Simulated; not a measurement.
# singlet NO+ at 5 levels

Aim: a comparison of 5 runs (B2PLYP/STO-3G, wB97X/STO-3G, RPA@PBE/STO-3G, BCCD(T)/STO-3G, FCI/STO-3G) of singlet NO+. 

The calculation is run with an electronic-structure code.

**1. Starting point**

NO+ has 2 atoms, charge +1, and is taken as a singlet. SMILES of the parent species: `[N]=O`. Geometry: relaxed at GFN2-xTB. That shape belongs to the parent species and isn't relaxed for this state.

Bond lengths: N1–O2 1.155 Å.

**2. A single-point energy at B2PLYP/STO-3G (run 1)**

Contents of in.yaml:

```yaml
basis:
  gaussian:
    orbitals: STO-3G
crystal:
  periodic: [false, false, false]
  atoms:
    - {symbol: N, position_ang: [-0.490230, 0.179450, -0.247330]}
    - {symbol: O, position_ang: [0.490230, -0.179450, 0.247330]}
total_charge: 1
hamiltonian:
  xc: {name: B2PLYP}
magnetization:
  spin_polarized: false
accuracy: high
correlation:
  frozen_orbitals: {"N": 1, O: 1}
```

Launch:

```console
dft run in.yaml --threads 1 --pin off --max-ram 2610MiB --events-out events.jsonl --progress --plain --runs-dir runs
```

Standard output:

```text
Warning: RAYON_NUM_THREADS=1 ignored (pool sized by the plan → 1); use --threads N
Functional definition: B2PLYP
  name "B2PLYP"
  parameter a = 0.53
  parameter c = 0.27
  exchange = (1 - a)*b88_x + a*exact_x
  correlation = (1 - c)*lyp_c + c*(mp2_os + mp2_ss)
149 factors; integrals over basis functions are off by at most 2.3e-8 eV
mean field evaluation 1: about -3470.4505 eV, gradient 2.7e1 eV
mean field evaluation 2: about -3470.4282 eV, gradient 2.7e1 eV
mean field evaluation 4: about -3472.1302 eV, gradient 1.4e0 eV
mean field evaluation 8: about -3472.1334 eV, gradient 1.7e-3 eV
mean field evaluation 16: about -3472.1334 eV, gradient 2.3e-9 eV
mean field -3472.13343290 eV, -127.5985501624 hartree, gradient 2.3e-9 eV, S^2 0.000000; 0 other end points of the search recorded, 0 dependent functions left out
2 core orbitals not correlated: weight in the atoms' cores, before any rotation towards them, 1.000 or more for the frozen orbitals, at most 0.000 for the correlated occupied ones
reference -3472.13344200 eV, -127.5985504969 hartree; 5, 5 occupied and 3, 3 virtual orbitals, 149 factors
second order -7.77217408 eV of doubles, -0.00000000 eV of singles
Total energy: -3474.23192900 eV, -127.6756684718 hartree
```

Wall time 0.5 s (1 thread of Arm Neoverse V1, shared host).

**3. A single-point energy at wB97X/STO-3G (run 2)**

Contents of run.yaml:

```yaml
crystal:
  periodic: [false, false, false]
  atoms:
    - {symbol: N, position_ang: [-0.490230, 0.179450, -0.247330]}
    - {symbol: O, position_ang: [0.490230, -0.179450, 0.247330]}
basis:
  gaussian:
    orbitals: STO-3G
total_charge: 1
hamiltonian:
  xc: {name: wB97X}
accuracy: high
```

Launch:

```console
dft run run.yaml --threads 1 --pin off --max-ram 2610MiB --events-out events.jsonl --progress --plain --runs-dir runs
```

Standard output (excerpt; [...] marks lines left out):

```text
Warning: RAYON_NUM_THREADS=1 ignored (pool sized by the plan → 1); use --threads N
Functional definition: wB97X
  name "wB97X"
[...]
      + exact_x_lr(omega)
[...]
      + integral(e_c_pw_opposite_spin*poly(b97_u_opposite, 1, cos1, cos2, cos3, cos4))
149 factors; integrals over basis functions are off by at most 2.3e-8 eV
82 factors; integrals over basis functions are off by at most 4.0e-10 eV
[...]
mean field -3477.39944131 eV, -127.7920724021 hartree, gradient 1.0e-8 eV, S^2 0.000000; 0 other end points of the search recorded, 0 dependent functions left out
reference -3477.39944078 eV, -127.7920723825 hartree; 7, 7 occupied and 3, 3 virtual orbitals, 149 factors
Total energy: -3477.39944078 eV, -127.7920723825 hartree
```

Run time: 1.4 s. Hardware: 1 thread of Arm Neoverse V1, shared host; peak memory 0.13 GiB.

Runs 3 to 4 aren't shown in full; the table further down has their settings and results.

**4. The energy at FCI/STO-3G (run 5)**

Contents of in.yaml:

```yaml
crystal:
  periodic: [false, false, false]
  atoms:
    - {symbol: "N", position_ang: [-0.490230, 0.179450, -0.247330]}
    - {symbol: O, position_ang: [0.490230, -0.179450, 0.247330]}
basis:
  gaussian: {orbitals: STO-3G}
total_charge: 1
correlation: {method: fci, frozen_orbitals: {"N": 1, O: 1}}
accuracy: high
```

Launch:

```console
dft run in.yaml --threads 1 --pin off --max-ram 2610MiB --events-out events.jsonl --progress --plain --runs-dir runs
```

Standard output:

```text
Warning: RAYON_NUM_THREADS=1 ignored (pool sized by the plan → 1); use --threads N
Functional definition: HF
  name "HF"
  exchange = exact_x
  correlation = 0
149 factors; integrals over basis functions are off by at most 2.3e-8 eV
mean field evaluation 1: about -3459.5229 eV, gradient 2.8e1 eV
mean field evaluation 2: about -3459.5322 eV, gradient 2.8e1 eV
mean field evaluation 4: about -3461.3633 eV, gradient 9.0e-1 eV
mean field evaluation 8: about -3461.3636 eV, gradient 1.9e-6 eV
mean field -3461.36362075 eV, -127.2027668660 hartree, gradient 4.8e-8 eV, S^2 0.000000; 0 other end points of the search recorded, 0 dependent functions left out; unrestricted orbitals would lower it
mean field evaluation 16: about -3461.6399 eV, gradient 4.2e-1 eV
2 core orbitals not correlated: weight in the atoms' cores, before any rotation towards them, 1.000 or more for the frozen orbitals, at most 0.000 for the correlated occupied ones
reference -3461.36362075 eV, -127.2027668660 hartree; 5, 5 occupied and 3, 3 virtual orbitals, 149 factors
state -3466.88794428 eV, -127.4057820113 hartree
Total energy: -3466.88794428 eV, -127.4057820113 hartree
```

Run time: 0.16 s. Hardware: 1 thread of Arm Neoverse V1, shared host.

**5. All runs side by side**

| run | level | frozen core orbitals | energy (Eh) | wall time |
| --- | --- | --- | --- | --- |
| 1 | B2PLYP/STO-3G | 2 | -127.675668 | 0.5 s |
| 2 | wB97X/STO-3G | – | -127.792072 | 1.4 s |
| 3 | RPA@PBE/STO-3G | 2 | -127.469141 | 0.48 s |
| 4 | BCCD(T)/STO-3G | 2 | -127.402563 | 0.2 s |
| 5 | FCI/STO-3G | 2 | -127.405782 | 0.16 s |

**6. What came out**

```
                                          quantity          value
                               run 5: total energy  -127.40578 Eh
run 5: correlation energy (2 core orbitals frozen)     -203.0 mEh
```

Against full CI in this basis: BCCD(T) +3.2 mEh. Totals of different functionals can't be ranked against each other. In runs 1, 2, 3, 4, 5 the basis is minimal, so dipoles, gaps and forces are rough. All runs together took 2.7 s, the longest 1.4 s.
